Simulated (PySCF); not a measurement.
# How the method moves the bond dissociation enthalpies of `O=S(=O)(O)CF` (CH3FO3S)

Optimised structure (Å), atoms numbered from 1:
```
O    -0.7625   -1.3200   -1.0070
S    -0.5235   -0.5294    0.1868
O    -0.6069   -1.0637    1.5207
O    -1.4980    0.7617    0.1150
C     1.0979    0.2274   -0.0351
F     1.3956    1.0507    0.9848
H    -1.9416    0.7387   -0.7474
H     1.0742    0.7621   -0.9973
H     1.7972   -0.6236   -0.0830
```

All levels share the PBE0-D3(BJ)/def2-SVP structures and the GFN2-xTB thermal terms; only the single-point energies (PySCF) change. Values are bond dissociation enthalpies (298 K, kJ/mol).

| level | S2–C5 | S2–O4 | C5–H | C5–F6 | time |
| --- | --- | --- | --- | --- | --- |
| BLYP/cc-pVDZ | 203 | 267 | 393 | 448 | 120 s |
| B3LYP-D3(BJ)/aug-cc-pVDZ | 237 | 274 | 414 | 438 | 2.5 min |
| B3LYP-D3(BJ)/def2-TZVP | 272 | 339 | 410 | 438 | – |
| ωB97M-D3(BJ)/6-31+G* (grid 3) | 283 | 321 | 430 | 447 | 3.6 min |

Times are wall times for all single points of a level on 1 thread of Intel Xeon @ 2.50GHz, a shared host; the dash marks the run that also made the structures. BLYP ran on a slower path of this set-up, which computes the density-fitting integrals anew in every SCF cycle while the other levels store them. So the times needn't show the usual order of cost, and those levels read slower than they are.

The widest spread is that of S2–C5: 80 kJ/mol, from 203 to 283.

Known limits: radicals beside a multiple bond are drawn in one resonance form, and their spin spreads.
